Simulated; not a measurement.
**TO(Γ) frequency of rock-salt HfC at several levels of theory**

No measured value is used here.

```
level (code)     value (cm⁻¹)  cell (Å³/atom)
---------------  ------------  --------------
LDA                ?           11.95
PBE              429           12.58
PBEsol           454           12.22
r²SCAN           423           12.49
```

Q: Complete the blanks.

A: 
- LDA, value (cm⁻¹): 463

Density-functional levels without +SOC have no spin–orbit coupling. Each level is taken at its own relaxed cell. Cutoffs differ between the levels. The program's density-functional and Hartree–Fock values are scalar-relativistic unless marked +SOC, with PAW data made under PBE.
